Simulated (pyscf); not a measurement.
PySCF, gas phase, ωB97X-D3(BJ)/def2-SVP geometries.

SMILES: FC(F)CCl
```xyz
8

F     -0.1360     0.1539     0.1088
C     -1.0119    -0.5584    -0.6465
F     -1.0549    -1.8197    -0.1630
C     -0.5065    -0.5584    -2.0753
Cl    -1.6669    -1.3566    -3.1526
H     -2.0157    -0.1091    -0.5502
H      0.4520    -1.0941    -2.1156
H     -0.3633     0.4767    -2.4120
```

### Question
List the bond dissociation enthalpies at 298 K of `[F][CH]([F])[CH2][Cl]` from ωB97M-D3(BJ)/def2-TZVP, from the weakest bond up.

### Answer
C–Cl to •H₂C–CH(F)–F + Cl•: 84.1 kcal/mol; C–C to F–CH•–F + •H₂C–Cl: 90.5 kcal/mol; C–H to F–CH(F)–CH•–Cl + H•: 98.1 kcal/mol; C–H to F–C•(F)–CH₂–Cl + H•: 99.3 kcal/mol; C–F to F• + F–CH•–CH₂–Cl: 116.6 kcal/mol. Ring and multiple bonds, and those that leave no two simple radicals, are not listed. F–CH(F)–CH₂–Cl lies 5.7 kcal/mol over its isomer H₃C–C(F)(F)–Cl, and others may lie lower still (electronic energy, ωB97M-D3(BJ)). •H₂C–CH(F)–F lies 5.4 kcal/mol over its isomer H₃C–C•(F)–F, and others may lie lower still (electronic energy, ωB97M-D3(BJ)). Other isomers of F–CH•–CH₂–Cl, F–C•(F)–CH₂–Cl, F–CH(F)–CH•–Cl were not searched in full and may lie lower. Left out: the spin-orbit lowering of Cl, F.
